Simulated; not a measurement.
# BNH3 (quartet): inputs that go wrong at distance B1–H4 along a hydrogen transfer = 1.729 Å

2 inputs are run for BNH3 (quartet) as typed; the log has to tell whether the result can be used and what must change.

Method: the settings change from run to run; program: unnamed code, Gaussian basis.

16 further runs of the same task are left out: 4 for a known fault of the program, 10 that didn't finish, 2 set aside as unsound or not needed.

## Step 1: What is computed

The geometry derives from fragments relaxed apart (PBE0/def2-TZVP) and kept rigid, so it is no stationary point. A hydrogen atom is moved between rigid fragments.

5 atoms, charge 0, spin multiplicity 4.

Atoms are counted from 1 here; the program's logs count them from 0.

Bond lengths: B1–H2 1.193 Å, B1–H3 1.193 Å, H4–N5 1.129 Å. Angles: H2–B1–H3 120.0°.

## Step 2: Input 1

in.yaml reads:

```yaml
crystal:
  periodic: [false, false, false]
  atoms:
    - {symbol: B, position_ang: [-1.457210, 0.000000, 0.000000]}
    - {symbol: H, position_ang: [-2.053943, 1.033571, 0.000000]}
    - {symbol: H, position_ang: [-2.053943, -1.033571, 0.000000]}
    - {symbol: H, position_ang: [0.271790, 0.000000, 0.000000]}
    - {symbol: N, position_ang: [1.400790, 0.000000, 0.000000]}
basis:
  gaussian: {orbitals: cc-pVDZ}
correlation: {active_space: {window: {electrons: 5, orbitals: 5}}}
scf: {omitted_lower_state_checks: [cluster_reference]}
magnetization: {spin_polarized: true, initial_magnetization: 3}
```

The run is started by

```bash
$ dft run in.yaml --threads 1 --pin off --events-out ev --progress --plain --max-ram 2393MiB
```

Log:

```text
Error: invalid value for `correlation.active_space`: it starts from restricted Hartree–Fock orbitals; set hamiltonian.xc: hf without magnetization.spin_polarized
```

It took 0.03 s on 1 thread of Arm Neoverse V2, shared host.

**Diagnosis.** The run was refused. An active space is asked on unrestricted orbitals. Fix: drop spin_polarized: true.

## Step 3: Input 2

in.yaml reads:

```yaml
crystal:
  periodic: [false, false, false]
  atoms:
    - {symbol: B, position_ang: [-1.457210, 0.000000, 0.000000]}
    - {symbol: H, position_ang: [-2.053943, 1.033571, 0.000000]}
    - {symbol: H, position_ang: [-2.053943, -1.033571, 0.000000]}
    - {symbol: H, position_ang: [0.271790, 0.000000, 0.000000]}
    - {symbol: N, position_ang: [1.400790, 0.000000, 0.000000]}
basis:
  gaussian: {orbitals: STO-3G}
magnetization: {spin_polarized: false, initial_magnetization: 3}
correlation: {method: sc_nevpt2, electrons: outside_noble_gas, active_space: {window: {electrons: 5, orbitals: 5}, places: [1, 2]}}
```

Same command.

Log:

```text
Error: invalid value for `correlation.active_space`: name one of window, places and ras
```

Wall time 0.03 s (1 thread of Arm Neoverse V2, shared host).

What is wrong: The run was refused. The active space is defined twice. Cure: keep one definition.

## Step 4: How the runs ended

```tsv
input	level	ended	cause	time
1	CASSCF(5,5)/cc-pVDZ	refused	an active space is asked on unrestricted orbitals	0.03 s
2	NEVPT2(5,5)/STO-3G	refused	the active space is defined twice	0.03 s
```

2 refused.
